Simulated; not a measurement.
Pulling on the P1–P2 bond in P2 (multiplicity 1 held). Energies count from the point at 1.889 Å.


R- and RO- levels are restricted; in cc, def2 and unpolarised 6-31G sets they are followed outwards from rest. U- levels take the lowest unrestricted solution at each point, which mixes spins at long bonds. Full CI gives the lowest state of the spin. Of the coupled-cluster curves, these end over 12 kcal/mol above U-CCSD(T), on another limit or by the restricted method's failure: R-CCSDT(Q)/6-31G. Curves can end on different states.

Cores are frozen in the correlated methods.

Run with an electronic-structure code. Each number belongs to the level named beside it.

Energies in eV.

| R (Å) | U-HF/6-31G | U-MP2/6-31G | U-SCS-MP2/6-31G | R-CCSDT(Q)/6-31G | FCI/6-31G |
|---|---|---|---|---|---|
| 1.512 | 6.92 | 6.39 | 6.38 | 7.43 | 7.43 |
| 1.701 | 1.80 | 0.85 | 0.86 | 1.94 | 1.94 |
| 1.889 | 0.00 | 0.00 | 0.00 | 0.00 | 0.00 |
| 2.078 | -0.51 | -0.04 | -0.06 | -0.28 | -0.28 |
| 2.267 | -0.50 | 0.26 | 0.21 | 0.10 | 0.13 |
| 2.551 | -0.33 | 0.85 | 0.80 | 0.91 | 0.99 |
| 2.834 | -0.30 | 1.15 | 1.11 | 1.65 | 1.66 |
| 3.307 | -0.32 | 1.29 | 1.26 | 5.36 | 2.19 |
| 3.779 | -0.33 | 1.33 | 1.30 | 9.97 | 2.37 |
| 4.346 | -0.33 | 1.35 | 1.31 | 14.13 | 2.44 |
| 5.102 | -0.32 | 1.36 | 1.32 | 18.23 | 2.45 |
| 6.046 | -0.32 | 1.36 | 1.32 | 22.59 | 2.46 |
| 7.558 | -0.32 | 1.36 | 1.32 | 29.19 | 2.46 |

Doubts at one or more of the structures used: a spin-contaminated determinant (U-HF/6-31G, U-MP2/6-31G, U-SCS-MP2/6-31G); a restricted determinant that unrestricted orbitals would lower (R-CCSDT(Q)/6-31G); other coupled-cluster roots lie near (R-CCSDT(Q)/6-31G); T1 above 0.05 (R-CCSDT(Q)/6-31G).
